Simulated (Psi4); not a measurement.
# AlF2 (SMILES [F][Al][F]) at U-wB97X/def2-TZVPP

What is the vertical doublet–quartet gap of AlF2 at U-wB97X/def2-TZVPP? 

Program for the calculation: Psi4 1.11.

### Step 1. The structure to begin with

AlF2 has 3 atoms, charge 0, and is taken as a doublet. As SMILES, `[F][Al][F]`. The shape is that of a PBE0-D4/def2-TZVP optimisation.

Bond lengths: F1–Al2 1.647 Å, Al2–F3 1.647 Å. Angles: F1–Al2–F3 119.7°.

### Step 2. Energy and forces at U-wB97X/def2-TZVPP

Input file job.json:

```json
{
  "schema_name": "qcschema_input",
  "schema_version": 1,
  "molecule": {
    "schema_name": "qcschema_molecule",
    "schema_version": 2,
    "symbols": ["F", "Al", "F"],
    "geometry": [1.00722402, -2.5722952, 0.25775864, 0.73453654, 0.52043057, 0.46336085, -1.76216961, 1.92941037, -0.74606387],
    "molecular_charge": 0,
    "molecular_multiplicity": 2,
    "fix_symmetry": "c1",
    "fix_com": true,
    "fix_orientation": true
  },
  "driver": "gradient",
  "model": {
    "method": "wb97x",
    "basis": "def2-TZVPP"
  },
  "keywords": {
    "reference": "uks",
    "puream": true,
    "e_convergence": 1e-09,
    "d_convergence": 1e-08,
    "scf_type": "pk",
    "dft_radial_points": 99,
    "dft_spherical_points": 590,
    "maxiter": 200,
    "scf_properties": ["MULLIKEN_CHARGES", "DIPOLE", "QUADRUPOLE"]
  }
}
```

Run with:

```sh
psi4 --qcschema job.json -n 1 --memory 1600MB
```

stdout:

```text
[...]
                   'protocols': {'error_correction': {'default_policy': True, 'policies': None},
                                 'native_files': 'none',
[...]
  Running in c1 symmetry.
[...]
  Nuclear repulsion =   90.260753071325638
[...]
  Multiplicity = 2
[...]
  Nalpha       = 16
  Nbeta        = 15
[...]
    Number of basis functions: 104
[...]
   @UKS iter   1:  -442.11982728665055   -7.77864e-01   6.66154e-03 DIIS/ADIIS
[...]
   @UKS iter  13:  -442.27019024921611   -2.55795e-12   2.21410e-09 DIIS
[...]
   @S^2 Observed:                7.507035042E-01
[...]
    Orbital Energies [Eh]
    ---------------------
    Alpha Occupied:
       1A    -56.091587     2A    -24.717022     3A    -24.717019
       4A     -4.287810     5A     -2.840176     6A     -2.836607
       7A     -2.835109     8A     -1.287998     9A     -1.279915
      10A     -0.607873    11A     -0.570921    12A     -0.547007
      13A     -0.543158    14A     -0.528453    15A     -0.521294
      16A     -0.335350
    Alpha Virtual:
      17A      0.026148    18A      0.097158    19A      0.106474
      20A      0.216402    21A      0.248314    22A      0.251776
      23A      0.285627    24A      0.286053    25A      0.300159
[...]
  @UKS Final Energy:  -442.27019024921611
   => Energetics <=
    Nuclear Repulsion Energy =             90.2607530713256381
    One-Electron Energy =                -796.4888337464445840
    Two-Electron Energy =                 293.3365441887423231
    DFT Exchange-Correlation Energy =     -29.3786537628395301
    Empirical Dispersion Energy =           0.0000000000000000
    VV10 Nonlocal Energy =                  0.0000000000000000
    Total Energy =                       -442.2701902492161139
[...]
 Multipole Moments:
 ------------------------------------------------------------------------------------
     Multipole            Electronic (a.u.)      Nuclear  (a.u.)        Total (a.u.)
 ------------------------------------------------------------------------------------
 L = 1.  Multiply by 2.5417464519 to convert [e a0] to [Debye]
 Dipole X            :         -2.2685980            2.7544647            0.4858667
 Dipole Y            :         -0.6117833            0.9796339            0.3678506
 Dipole Z            :         -1.3198108            1.6289440            0.3091332
 Magnitude           :                                                    0.6833329
 L = 2.  Multiply by 1.3450342976 to convert [e a0^2] to [Debye ang]
 Quadrupole XX       :        -60.6204540           44.0917487          -16.5287053
 Quadrupole XY       :         50.9347679          -48.9478540            1.9869140
[...]
  Mulliken Charges: (a.u.)
   Center  Symbol    Alpha    Beta     Spin     Total
       1     F     4.69042  4.65088  0.03954 -0.34130
       2    AL     6.61917  5.69824  0.92092  0.68259
       3     F     4.69042  4.65088  0.03954 -0.34129
   Total alpha = 16.00000, Total beta = 15.00000, Total charge = -0.00000
[...]
  -Total Gradient:
     Atom            X                  Y                   Z
    ------   -----------------  -----------------  -----------------
       1        0.000053717361     0.002253392200     0.000288435889
       2       -0.001810663584    -0.001365461735    -0.001151416607
       3        0.001915197673    -0.000768156313     0.000963663961
[...]
```

The result, in JSON:

```text
{
 "driver": "gradient",
 "model": {
  "method": "wb97x",
  "basis": "def2-TZVPP"
 },
 "success": true,
 "return_result": [5.371736134051307e-05, 0.002253392200473908, 0.0002884358894262272, -0.001810663584402336, -0.001365461734919679, -0.0011514166066791398, 0.0019151976731308085, -0.0007681563128549632, 0.0009636639614246587],
 "properties": {
  "calcinfo_nbasis": 104,
  "calcinfo_nmo": 104,
  "calcinfo_nalpha": 16,
  "calcinfo_nbeta": 15,
  "calcinfo_natom": 3,
  "nuclear_repulsion_energy": 90.26075307132564,
  "return_energy": -442.2701902492161,
  "return_gradient": [5.371736134051307e-05, 0.002253392200473908, 0.0002884358894262272, -0.001810663584402336, -0.001365461734919679, -0.0011514166066791398, 0.0019151976731308085, -0.0007681563128549632, 0.0009636639614246587],
  "scf_one_electron_energy": -796.4888337464446,
  "scf_two_electron_energy": 293.3365441887423,
  "scf_xc_energy": -29.37865376283953,
  "scf_dipole_moment": [0.4858667028351835, 0.36785064942385326, 0.3091331901548484],
  "scf_total_energy": -442.2701902492161,
  "scf_total_gradient": [5.371736134051307e-05, 0.002253392200473908, 0.0002884358894262272, -0.001810663584402336, -0.001365461734919679, -0.0011514166066791398, 0.0019151976731308085, -0.0007681563128549632, 0.0009636639614246587],
  "scf_iterations": 13
 }
}
```

Wall time 21 s (1 thread of Intel Xeon 6975P-C (Granite Rapids), shared host); peak memory 0.75 GiB.

### Step 3. The quartet: a single-point energy at U-wB97X/def2-TZVPP

Input file alf2.xyz:

```xyz
3
AlF2
F      0.533000    -1.361200     0.136400
Al     0.388700     0.275400     0.245200
F     -0.932500     1.021000    -0.394800
```

Input file run.py:

```python
import numpy as np
from ase.calculators.psi4 import Psi4
from ase.io import read

atoms = read('alf2.xyz')
calc = Psi4(atoms=atoms, method='wb97x', basis='def2-TZVPP', memory='1600MB', num_threads=1, charge=0, multiplicity=4, label='alf2', reference='uks')
calc.psi4.set_options({'puream': True, 'e_convergence': 1e-09, 'd_convergence': 1e-08, 'scf_type': 'pk', 'dft_radial_points': 99, 'dft_spherical_points': 590, 'maxiter': 200})
atoms.calc = calc

print(f'energy: {atoms.get_potential_energy():.6f} eV')
```

Run with:

```sh
python run.py
```

alf2.dat:

```text
[...]
  Running in c1 symmetry.
[...]
  Nuclear repulsion =   90.260752901983054
[...]
  Multiplicity = 4
[...]
  Nalpha       = 17
  Nbeta        = 14
[...]
    Number of basis functions: 104
[...]
   @UKS iter   1:  -441.90140556230142   -5.59443e-01   3.15541e-03 DIIS/ADIIS
[...]
   @UKS iter  16:  -441.93233322757436   -1.13687e-12   2.51577e-09 DIIS
[...]
   @S^2 Observed:                3.761651039E+00
[...]
    Orbital Energies [Eh]
    ---------------------
    Alpha Occupied:
       1A    -56.074892     2A    -24.860988     3A    -24.860975
       4A     -4.276188     5A     -2.827713     6A     -2.827023
       7A     -2.823026     8A     -1.420033     9A     -1.413431
      10A     -0.720180    11A     -0.693034    12A     -0.686286
      13A     -0.681638    14A     -0.655006    15A     -0.645808
      16A     -0.347224    17A     -0.197644
    Alpha Virtual:
      18A      0.067098    19A      0.094745    20A      0.218175
      21A      0.229042    22A      0.232958    23A      0.268523
      24A      0.271451    25A      0.278654    26A      0.304230
[...]
  @UKS Final Energy:  -441.93233322757436
   => Energetics <=
    Nuclear Repulsion Energy =             90.2607529019830537
    One-Electron Energy =                -794.2099300051324917
    Two-Electron Energy =                 291.2893577294005922
    DFT Exchange-Correlation Energy =     -29.2725138538255436
    Empirical Dispersion Energy =           0.0000000000000000
    VV10 Nonlocal Energy =                  0.0000000000000000
    Total Energy =                       -441.9323332275743610
[...]
 Multipole Moments:
 ------------------------------------------------------------------------------------
     Multipole            Electronic (a.u.)      Nuclear  (a.u.)        Total (a.u.)
 ------------------------------------------------------------------------------------
 L = 1.  Multiply by 2.5417464519 to convert [e a0] to [Debye]
 Dipole X            :         -0.4488895            0.1418847           -0.3070048
 Dipole Y            :         -0.3399017            0.1074172           -0.2324846
 Dipole Z            :         -0.2856117            0.0902738           -0.1953379
 Magnitude           :                                                    0.4318077
[...]
```

Standard output:

```text
Memory set to   1.490 GiB by Python driver.
  Threads set to 1 by Python driver.

  Memory set to   1.490 GiB by Python driver.
  Threads set to 1 by Python driver.
energy: -12025.591316 eV
```

Wall time 16 s (1 thread of Intel Xeon 6975P-C (Granite Rapids), shared host); peak memory 0.77 GiB.

### Step 4. Results

Level: U-wB97X/def2-TZVPP.

| quantity | value |
| --- | --- |
| doublet: total energy | -442.27019 Eh |
| doublet: dipole moment | 1.74 D |
| doublet: HOMO energy (highest over α and β) | -9.13 eV |
| doublet: LUMO energy (lowest over α and β) | -2.40 eV |
| doublet: ⟨S²⟩ | 0.751 |
| doublet: largest force on an atom | 0.131 eV/Å |
| quartet: total energy | -441.93233 Eh |
| quartet: dipole moment | 1.10 D |
| quartet: HOMO energy (highest over α and β) | -5.38 eV |
| quartet: ⟨S²⟩ | 3.762 |
| vertical energy of the quartet above the doublet | 9.194 eV |

What this shows: At this shape the quartet lies 9.19 eV (887 kJ/mol) above the doublet. Mulliken charges (doublet) run from -0.34 on F1 to +0.68 on Al2.
